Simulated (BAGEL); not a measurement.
# CH2F2O (SMILES OC(F)F): HF/6-31G(d) (density fitting with qzvpp-jkfit, spherical functions)

Aim: the vertical electron affinity of CH2F2O at HF/6-31G* (density fitting with qzvpp-jkfit, spherical functions), from 2 runs. 

The results are computed with BAGEL 1.2.2.

6 further runs of the same task are left out: 4 that didn't finish, 2 set aside as unsound or not needed. Runs told in other sessions of the task aren't counted.

**1. The structure to begin with**

The species is CH2F2O (6 atoms), meant as a singlet with charge 0. SMILES: `OC(F)F`. The coordinates come from a PBE0-D4/def2-TZVP relaxation. This is one conformer, not always the lowest.

Bond lengths: O1–C2 1.346 Å, C2–F3 1.355 Å, C2–F4 1.355 Å, O1–H5 0.966 Å, C2–H6 1.091 Å. Angles: O1–C2–F3 111.4°, O1–C2–F4 111.4°, F3–C2–F4 105.7°, O1–C2–H6 109.4°, F3–C2–H6 109.4°, F4–C2–H6 109.4°, C2–O1–H5 108.8°.

**2. A single-point energy at HF/6-31G(d) (density fitting with qzvpp-jkfit, spherical functions)**

input.json reads:

```json
{ "bagel": [

{
  "title": "molecule",
  "basis": "6-31gs.json",
  "df_basis": "qzvpp-jkfit",
  "angstrom": "true",
  "geometry": [
    { "atom": "O", "xyz": [       0.095100,       0.985600,      -0.438500 ] },
    { "atom": "C", "xyz": [       0.060600,      -0.137800,       0.302200 ] },
    { "atom": "F", "xyz": [       0.876300,      -1.092500,      -0.208200 ] },
    { "atom": "F", "xyz": [      -1.179700,      -0.684300,       0.315100 ] },
    { "atom": "H", "xyz": [      -0.176600,       0.772900,      -1.340300 ] },
    { "atom": "H", "xyz": [       0.366200,       0.092100,       1.323500 ] }
  ]
},

{
  "title": "hf",
  "charge": 0
},

{
  "title": "print",
  "file": "orbitals.molden",
  "orbitals": "true"
}

]}
```

The basis set 6-31G* is read from a file made from the Basis Set Exchange's data (not shown).

Run with:

```sh
$ BAGEL_NUM_THREADS=1 BAGEL input.json > input.out
```

Standard output:

```text
* using 1 threads per process

  ===============================================================
  ===============================================================

  *** Geometry ***

  { "atom" : "O", "xyz" : [      0.179713,      1.862514,     -0.828645 ] },
  { "atom" : "C", "xyz" : [      0.114517,     -0.260404,      0.571075 ] },
  { "atom" : "F", "xyz" : [      1.655967,     -2.064526,     -0.393441 ] },
  { "atom" : "F", "xyz" : [     -2.229310,     -1.293140,      0.595453 ] },
  { "atom" : "H", "xyz" : [     -0.333726,      1.460569,     -2.532800 ] },
  { "atom" : "H", "xyz" : [      0.692018,      0.174044,      2.501053 ] },

  Number of auxiliary basis functions:      342

  Since a DF basis is specified, we compute 2- and 3-index integrals:
    o Being stored without compression. Storage requirement is 0.010 GB

  Number of basis functions:       60
  Number of electrons      :       34

    * METHOD: MOLECULE                             0.09

  *** RHF ***

  === Nuclear Repulsion ===
   134.9883544269

      * DIIS with orbital gradients will be used.

  === RHF iteration (6-31gs.json) ===
      0       -312.53527777          0.03068915           0.02
      1       -312.69752215          0.01855516           0.02
      2       -312.76984861          0.00167852           0.02
      3       -312.77104064          0.00038052           0.02
      4       -312.77109615          0.00012355           0.02
      5       -312.77110362          0.00004403           0.02
      6       -312.77110439          0.00001526           0.02
      7       -312.77110448          0.00000324           0.02
      8       -312.77110448          0.00000155           0.02
      9       -312.77110448          0.00000038           0.02
     10       -312.77110448          0.00000012           0.02
     11       -312.77110448          0.00000005           0.02
     12       -312.77110448          0.00000002           0.02
     13       -312.77110448          0.00000001           0.02
    * SCF iteration converged.

    * Permanent dipole moment:
           (   -0.011715,    -0.242471,     0.142877) a.u.

    * METHOD: HF                                   0.34

    * METHOD: PRINT                                0.01

  ===============================================================
```

It took 0.59 s on 1 thread of Arm Neoverse V2, shared host.

**3. The doublet anion at the same level**

input.json reads:

```json
{ "bagel" : [

{
  "title" : "molecule",
  "basis" : "6-31gs.json",
  "df_basis" : "qzvpp-jkfit",
  "angstrom" : "true",
  "geometry" : [
    { "atom" : "O", "xyz" : [    0.095100,    0.985600,   -0.438500 ] },
    { "atom" : "C", "xyz" : [    0.060600,   -0.137800,    0.302200 ] },
    { "atom" : "F", "xyz" : [    0.876300,   -1.092500,   -0.208200 ] },
    { "atom" : "F", "xyz" : [   -1.179700,   -0.684300,    0.315100 ] },
    { "atom" : "H", "xyz" : [   -0.176600,    0.772900,   -1.340300 ] },
    { "atom" : "H", "xyz" : [    0.366200,    0.092100,    1.323500 ] }
  ]
},
{ "title" : "uhf", "charge" : -1, "nopen" : 1 },
{ "title" : "print", "file" : "orbitals.molden", "orbitals" : "true" }

]}
```

The basis set 6-31G* is read from a file made from the Basis Set Exchange's data (not shown).

Run with:

```sh
$ BAGEL_NUM_THREADS=1 BAGEL input.json > input.out
```

Standard output:

```text
* using 1 threads per process

  ===============================================================
  ===============================================================

  *** Geometry ***

  { "atom" : "O", "xyz" : [      0.179713,      1.862514,     -0.828645 ] },
  { "atom" : "C", "xyz" : [      0.114517,     -0.260404,      0.571075 ] },
  { "atom" : "F", "xyz" : [      1.655967,     -2.064526,     -0.393441 ] },
  { "atom" : "F", "xyz" : [     -2.229310,     -1.293140,      0.595453 ] },
  { "atom" : "H", "xyz" : [     -0.333726,      1.460569,     -2.532800 ] },
  { "atom" : "H", "xyz" : [      0.692018,      0.174044,      2.501053 ] },

  Number of auxiliary basis functions:      342

  Since a DF basis is specified, we compute 2- and 3-index integrals:
    o Being stored without compression. Storage requirement is 0.010 GB

  Number of basis functions:       60
  Number of electrons      :       34

    * METHOD: MOLECULE                             0.09

  *** Open-shell HF ***

  === Nuclear Repulsion ===
   134.9883544269

      * DIIS with orbital gradients will be used.

  === UHF iteration (6-31gs.json) ===
      0       -312.29156190          0.06221857           0.04
      1       -312.47903739          0.04039298           0.04
      2       -312.54076578          0.02440536           0.04
      3       -312.57530821          0.00122016           0.04
      4       -312.57576874          0.00050090           0.04
      5       -312.57583815          0.00015287           0.04
      6       -312.57586018          0.00006463           0.04
      7       -312.57586614          0.00002948           0.04
      8       -312.57586792          0.00001008           0.04
      9       -312.57586821          0.00000369           0.04
     10       -312.57586826          0.00000140           0.04
     11       -312.57586827          0.00000080           0.04
     12       -312.57586827          0.00000028           0.04
     13       -312.57586827          0.00000015           0.04
     14       -312.57586827          0.00000004           0.04
     15       -312.57586827          0.00000002           0.04
     16       -312.57586827          0.00000001           0.03
    * SCF iteration converged.

    * S^2 (UHF) is 0.7517

    * Permanent dipole moment:
           (   -0.290963,     1.271650,    -2.135629) a.u.

    * METHOD: UHF                                  0.71

    * METHOD: PRINT                                0.01

  ===============================================================
```

Run time: 0.95 s. Hardware: 1 thread of Arm Neoverse V2, shared host.

**4. Summary of results**

Level: HF/6-31G* (density fitting with qzvpp-jkfit, spherical functions).

```
                                         quantity          value
                     singlet CH2F2O: total energy  -312.77110 Eh
                    singlet CH2F2O: dipole moment         0.72 D
                      singlet CH2F2O: HOMO energy      -14.75 eV
                      singlet CH2F2O: LUMO energy        6.01 eV
                    singlet CH2F2O: HOMO–LUMO gap       20.76 eV
                      doublet anion: total energy  -312.57587 Eh
                              doublet anion: ⟨S²⟩          0.752
vertical electron affinity (to the doublet anion)      -5.313 eV
```

**Reading.** The anion lies 5.31 eV (513 kJ/mol) above the neutral: the electron isn't bound at this level, and such a value depends on the basis. Without diffuse functions anions come out too high. Hartree–Fock misses the correlation that binds many anions.
